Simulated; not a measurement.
Tetragonal perovskite BaTiO3 (room-temperature form, which distorts further on cooling), treated with PBEsol (PAW).

Settings: plane-wave cutoff 500 eV, 8×8×8 k mesh, gaussian smearing 0.02 eV, no spin polarisation, scalar-relativistic PAW data made under PBE.

Cell (relaxed at this level):

```xyz
5
Lattice="3.9556 0.0000 0.0000 0.0000 3.9556 0.0000 0.0000 0.0000 4.0441" Properties=species:S:1:pos:R:3 pbc="T T T"
Ba     0.0000     0.0000     0.0134
Ti     1.9778     1.9778     2.0970
O      1.9778     1.9778     3.9373
O      0.0000     1.9778     1.9584
O      1.9778     0.0000     1.9584
```

Q: Predict the band gap.

A: 
- band gap: 1.85 eV (on the SCF k mesh)

Note: the relaxation could not lower the start's symmetry, so the cell can be a saddle point above a distorted one.

Spin–orbit coupling is not included.

The computed numbers hold no vibrational or temperature effects.

The program is an electronic-structure code.
